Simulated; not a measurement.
The same path of C₂H₄O₃S (10 atoms, charge 0, multiplicity 1) was run twice with different band settings. The coordinate that changes most is the dihedral O3–C2–S4–C5.

The calculation used RKS PBE-D4/def2-SVP.

Relaxed end points:

```xyz
10
Properties=species:S:1:pos:R:3
O 0.083 -1.164 2.469
C 0.068 -0.673 1.364
O 1.110 0.072 0.859
S -1.294 -0.804 0.232
C -0.605 0.087 -1.276
O -0.346 1.430 -1.105
H 1.792 0.072 1.566
H -1.417 -0.036 -2.021
H 0.277 -0.513 -1.594
H 0.415 1.477 -0.490
```

```xyz
10
Properties=species:S:1:pos:R:3
O 1.254 0.387 0.630
C 0.415 -0.388 1.075
O 0.520 -0.990 2.275
S -1.091 -0.855 0.264
C -0.714 0.081 -1.338
O -0.513 1.429 -1.178
H 1.352 -0.648 2.672
H -1.617 -0.099 -1.955
H 0.152 -0.464 -1.777
H 0.326 1.496 -0.665
```

Common settings: movable images 7; climbing image yes; spring 5.0 eV/Å²; start path through a guess of the saddle point; force threshold 0.05 eV/Å; iteration limit 60; end points relaxed.

| run | optimiser | largest step |
| --- | --- | --- |
| 1 | quadratic models (default) | default |
| 2 | lbfgs | 0.5 Å |

Problem. What does each run give, and how far can it be trusted?

Solution. Run 1: converged after 11 iterations, highest image 0.431 eV above the first end. A vibrational analysis at the climbing image gives one clearly imaginary mode, 106i cm⁻¹: a first-order saddle point.
Run 2: converged after 48 iterations, highest image 0.432 eV above the first end. Another band between the same ends (7 images) ends at a top of the same energy, where a vibrational analysis finds 1 clearly imaginary mode.

Wall times: PBE-D4/def2-SVP relaxation (2 runs, 10 atoms), 21 to 22 s each; PBE-D4/def2-SVP vibrational analysis, 67 s; PBE-D4/def2-SVP path search (2 runs, 10 atoms), 2.7 to 10 min each. They ran on 2 threads of Arm Neoverse V1. Launch command: `dft run input.yaml --threads 2 --pin off --max-ram 3072MiB --backend cpu --events-out ev --progress --plain --runs-dir out`. Each time covers all that its run computed. The hosts were shared with other jobs. The program was a development build.
